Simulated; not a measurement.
A run for the program: R-B97M-V/def2-TZVPPD on SiH4 (SMILES [SiH4]). Files ending in .json are basis or fitting sets from the Basis Set Exchange.

Input:
```yaml
crystal:
  periodic: [false, false, false]
  atoms:
    - {symbol: Si, position_ang: [-0.26225026, -0.05828708, 0.21814180]}
    - {symbol: H, position_ang: [-0.04980039, 1.27412395, 0.82569890]}
    - {symbol: H, position_ang: [-1.64617342, -0.50909630, 0.48457646]}
    - {symbol: H, position_ang: [0.69436918, -1.02382723, 0.80310152]}
    - {symbol: H, position_ang: [-0.04378069, 0.02655886, -1.24399954]}
basis:
  gaussian:
    orbitals: def2-TZVPPD.json
hamiltonian:
  xc: {name: B97M-V}
scf: {lower_state_search: off}
```

Program output:

```
Functional definition: B97M-V
[...]
these checks for a lower state are left out or cut short: stability, starts, cluster_reference, orbital_swaps, neighbouring_geometries, increment
integrals: 0.03 GiB planned
541 factors; their error is unknown
mean field: 0.32 GiB planned
mean field evaluation 1: about -7940.0414 eV, gradient 1.1e1 eV
mean field evaluation 2: about -7940.4719 eV, gradient 6.1e0 eV
mean field evaluation 4: about -7940.6007 eV, gradient 1.5e-1 eV
mean field evaluation 8: about -7940.5884 eV, gradient 2.7e-1 eV
mean field evaluation 16: about -7940.5885 eV, gradient 1.4e-5 eV
mean field -7940.58852033 eV, -291.8112457980 hartree, gradient 5.4e-7 eV, S^2 0.000000; 0 other end points of the search recorded, 0 dependent functions left out
reference -7940.58857186 eV, -291.8112476915 hartree; 9, 9 occupied and 107, 107 virtual orbitals, 541 factors
Total energy: -7940.58857186 eV, -291.8112476915 hartree
Checks for a lower state left out: stability, starts, cluster_reference, orbital_swaps, neighbouring_geometries, increment
```

The run converged.

Cost: roughly 2.6 core-seconds.
